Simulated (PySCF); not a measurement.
# C3H9P (trimethylphosphine) at 6 levels

We compute a comparison of 6 runs (HF/def2-SVP, wB97X/6-31G*, B3LYP/6-31G*, r2SCAN/aug-cc-pVDZ, CCSD(T)/6-31G, CCSD(T)/pcseg-1) of C3H9P (trimethylphosphine). 

The calculation is run with PySCF 2.14.0.

## (1) The system as given

The species is C3H9P (13 atoms), meant as a singlet with charge 0. SMILES: `CP(C)C`. The shape is that of a PBE0-D4/def2-TZVP optimisation.

Bond lengths: C1–P2 1.839 Å, P2–C3 1.839 Å, P2–C4 1.839 Å, C1–H5 1.092 Å, C1–H6 1.092 Å, C1–H7 1.094 Å, C3–H8 1.094 Å, C3–H9 1.092 Å, C3–H10 1.092 Å, C4–H11 1.092 Å, C4–H12 1.092 Å, C4–H13 1.094 Å. Some angles: C1–P2–C3 99.4°, C1–P2–C4 99.4°, C3–P2–C4 99.4°, P2–C1–H5 109.5°, P2–C1–H6 109.5°, P2–C1–H7 112.3°, P2–C3–H8 112.3°, P2–C3–H9 109.5°, P2–C3–H10 109.5°, P2–C4–H11 109.5°.

## (2) Energy and gradient at HF/def2-SVP (run 1)

calc.py reads:

```python
from pyscf import gto

system = gto.M(
    atom='''
C       -0.507790       1.424650      -0.580040
P        0.643680      -0.007310      -0.657580
C        1.189840      -0.047290       1.098130
C       -0.581430      -1.378500      -0.620880
H       -1.049120       1.509250      -1.524840
H        0.063540       2.345260      -0.442500
H       -1.231580       1.332100       0.235540
H        0.346870      -0.034330       1.795870
H        1.781570      -0.947920       1.275770
H        1.829630       0.814300       1.301040
H       -0.059240      -2.331710      -0.513300
H       -1.127530      -1.405300      -1.566340
H       -1.298440      -1.273200       0.199130
''',
    spin=0,
    max_memory=1860,
    basis='def2-svp',
    verbose=4,
)

hf = system.RHF()
hf.conv_tol = 1e-10
hf.kernel()
if not hf.converged:
    hf = hf.newton().run(hf.mo_coeff, hf.mo_occ)

e_final = hf.e_tot
print('E(%s) = %.9f' % ('HF', e_final))
grad = hf.nuc_grad_method().kernel()
hf.analyze()
```

Launch:

```sh
$ OMP_NUM_THREADS=1 python calc.py
```

Log:

```text
PySCF version 2.14.0

[... 96 lines left out ...]
MO #10  energy= -0.924444506670277 occ= 2
[... 18 lines left out ...]
MO #29  energy= 0.273691043801767  occ= 0
[... 18 lines left out ...]
MO #48  energy= 0.891892443374096  occ= 0
[... 18 lines left out ...]
MO #67  energy= 1.57505577617585   occ= 0
[... 18 lines left out ...]
MO #86  energy= 2.30942757076579   occ= 0
[... 18 lines left out ...]
MO #105 energy= 3.31799097877459   occ= 0
[... 121 lines left out ...]
Dipole moment(X, Y, Z, Debye): -0.85648,  0.00976,  0.87496
```

It took 8.7 s on 1 thread of Arm Neoverse V2, shared host; peak memory 0.24 GiB.

## (3) Energy and gradient at wB97X/6-31G(d) (spherical functions) (run 2)

run.py reads:

```python
from pyscf import gto, dft

mol = gto.M(
    atom='''
C     -0.959584     2.692198    -1.096117
P      1.216379    -0.013814    -1.242646
C      2.248472    -0.089365     2.075165
C     -1.098743    -2.604987    -1.173293
H     -1.982549     2.852069    -2.881530
H      0.120073     4.431899    -0.836204
H     -2.327349     2.517304     0.445106
H      0.655489    -0.064874     3.393702
H      3.366679    -1.791309     2.410856
H      3.457500     1.538804     2.458609
H     -0.111947    -4.406293    -0.969996
H     -2.130723    -2.655632    -2.959954
H     -2.453696    -2.405999     0.376301
''',
    basis='6-31g*',
    spin=0,
    verbose=4,
    unit='bohr',
    max_memory=1860,
)

mf = dft.RKS(mol)
mf.xc = 'wb97x'
mf.conv_tol = 1e-10
mf.grids.level = 5
mf.kernel()
if not mf.converged:
    mf = mf.newton().run(mf.mo_coeff, mf.mo_occ)

e_final = mf.e_tot
print('Final energy', e_final)
grad = mf.nuc_grad_method().kernel()
mf.analyze()
```

Launch:

```sh
$ OMP_NUM_THREADS=1 python run.py
```

Log:

```text
PySCF version 2.14.0

[... 103 lines left out ...]
MO #3   energy= -10.2524788987378  occ= 2
[... 14 lines left out ...]
MO #18  energy= -0.486743840101795 occ= 2
[... 14 lines left out ...]
MO #33  energy= 0.306290885096422  occ= 0
[... 14 lines left out ...]
MO #48  energy= 0.914776576626601  occ= 0
[... 14 lines left out ...]
MO #63  energy= 1.47073740881604   occ= 0
[... 14 lines left out ...]
MO #78  energy= 2.40096154851797   occ= 0
[... 94 lines left out ...]
Dipole moment(X, Y, Z, Debye): -0.99524,  0.01133,  1.01671
```

It took 46 s on 1 thread of Arm Neoverse V2, shared host; peak memory 0.8 GiB.

Run 3 isn't shown in full; the table further down has it.

## (4) Energy and forces at r2SCAN/aug-cc-pVDZ (run 4)

job.py reads:

```python
import pyscf.grad
from pyscf import gto, dft

mol = gto.Mole()
mol.atom = '''
C     -0.507790     1.424650    -0.580040
P      0.643680    -0.007310    -0.657580
C      1.189840    -0.047290     1.098130
C     -0.581430    -1.378500    -0.620880
H     -1.049120     1.509250    -1.524840
H      0.063540     2.345260    -0.442500
H     -1.231580     1.332100     0.235540
H      0.346870    -0.034330     1.795870
H      1.781570    -0.947920     1.275770
H      1.829630     0.814300     1.301040
H     -0.059240    -2.331710    -0.513300
H     -1.127530    -1.405300    -1.566340
H     -1.298440    -1.273200     0.199130
'''
mol.max_memory = 1860
mol.basis = 'aug-cc-pvdz'
mol.verbose = 4
mol.spin = 0
mol.build()

mf = dft.RKS(mol)
mf.xc = 'r2scan'
mf.conv_tol = 1e-10
mf.grids.level = 5
mf.kernel()
if not mf.converged:
    mf = mf.newton().run(mf.mo_coeff, mf.mo_occ)

etot = mf.e_tot
print('E(%s) = %.9f' % ('R2SCAN', etot))
grad = mf.Gradients().kernel()
mf.analyze()
```

Launch:

```sh
$ OMP_NUM_THREADS=1 python job.py
```

Log:

```text
PySCF version 2.14.0

[... 126 lines left out ...]
MO #22  energy= 0.00614378424278073 occ= 0
[... 30 lines left out ...]
MO #53  energy= 0.216130820976197  occ= 0
[... 30 lines left out ...]
MO #84  energy= 0.540232924671625  occ= 0
[... 30 lines left out ...]
MO #115 energy= 0.948695529127115  occ= 0
[... 30 lines left out ...]
MO #146 energy= 1.89070731411876   occ= 0
[... 30 lines left out ...]
MO #177 energy= 2.80587175376305   occ= 0
[... 193 lines left out ...]
Dipole moment(X, Y, Z, Debye): -0.93848,  0.01069,  0.95873
```

Run time: 3.6 min. Hardware: 1 thread of Arm Neoverse V2, shared host; peak memory 2.4 GiB.

Run 5 isn't shown in full; the table further down has it.

## (5) The energy at CCSD(T)/pcseg-1 (run 6)

run.py reads:

```python
# CP(C)C
from pyscf import gto, cc

mol = gto.M(
    atom=[
    ('C', (-0.507790, 1.424650, -0.580040)),
    ('P', (0.643680, -0.007310, -0.657580)),
    ('C', (1.189840, -0.047290, 1.098130)),
    ('C', (-0.581430, -1.378500, -0.620880)),
    ('H', (-1.049120, 1.509250, -1.524840)),
    ('H', (0.063540, 2.345260, -0.442500)),
    ('H', (-1.231580, 1.332100, 0.235540)),
    ('H', (0.346870, -0.034330, 1.795870)),
    ('H', (1.781570, -0.947920, 1.275770)),
    ('H', (1.829630, 0.814300, 1.301040)),
    ('H', (-0.059240, -2.331710, -0.513300)),
    ('H', (-1.127530, -1.405300, -1.566340)),
    ('H', (-1.298440, -1.273200, 0.199130)),
],
    basis='pcseg-1',
    charge=0,
    verbose=3,
    max_memory=1860,
)

mf = mol.RHF()
mf.conv_tol = 1e-10
mf.kernel()
if not mf.converged:
    mf = mf.newton().run(mf.mo_coeff, mf.mo_occ)

mycc = cc.CCSD(mf, frozen=8)
mycc.kernel()
e_t = mycc.ccsd_t()
etot = mycc.e_tot + e_t
print(f'total energy: {etot:.8f} hartree')
dip = mf.dip_moment()
pop, q = mf.mulliken_pop()
```

Launch:

```sh
$ OMP_NUM_THREADS=1 python run.py
```

Log:

```text
converged SCF energy = -459.528179356186
[... 2 lines left out ...]
total energy: -460.16195571 hartree
Dipole moment(X, Y, Z, Debye): -0.93867,  0.01070,  0.95892
[... 119 lines left out ...]
charge of   12H =      0.10878
```

It took 74 s on 1 thread of Arm Neoverse V2, shared host; peak memory 0.75 GiB.

## (6) All runs side by side

```tsv
run	level	integration grid	Cartesian functions	energy (Eh)	dipole moment (D) of the reference	HOMO energy (eV)	LUMO energy (eV)	wall time
1	HF/def2-SVP	–	no	-459.392835	1.22	-8.92	4.58	8.7 s
2	wB97X/6-31G* (spherical functions)	5	no	-461.036381	1.42	-8.48	4.21	46 s
3	B3LYP/6-31G* (Cartesian functions)	5	yes	-461.097471	1.38	-5.92	1.89	32 s
4	r2SCAN/aug-cc-pVDZ	5	no	-460.997650	1.34	-5.41	0.17	3.6 min
5	CCSD(T)/6-31G	–	no	-459.873008	1.43	-8.88	5.63	6 s
6	CCSD(T)/pcseg-1	–	no	-460.161956	1.34	-8.98	4.05	74 s
```

## (7) Summary of results

```
                                          quantity          value
                               run 6: total energy  -460.16196 Eh
       run 6: dipole moment (Hartree–Fock density)         1.34 D
        run 6: HOMO energy (Hartree–Fock orbitals)       -8.98 eV
        run 6: LUMO energy (Hartree–Fock orbitals)        4.05 eV
      run 6: HOMO–LUMO gap (Hartree–Fock orbitals)       13.03 eV
run 6: correlation energy (8 core orbitals frozen)     -633.8 mEh
                             run 6: (T) correction     -17.85 mEh
                              run 6: T1 diagnostic          0.008
```

What this shows: Over runs 1, 2, 3, 4 the dipole moment (its size) runs from 1.22 D (HF/def2-SVP) to 1.42 D (wB97X/6-31G*). The two ends differ in method and basis. Over runs 1, 2, 3, 4 the HOMO–LUMO gap runs from 5.58 eV (r2SCAN/aug-cc-pVDZ) to 13.50 eV (HF/def2-SVP). Totals of different functionals can't be ranked against each other. All runs together took 6.4 min, the longest 3.6 min.
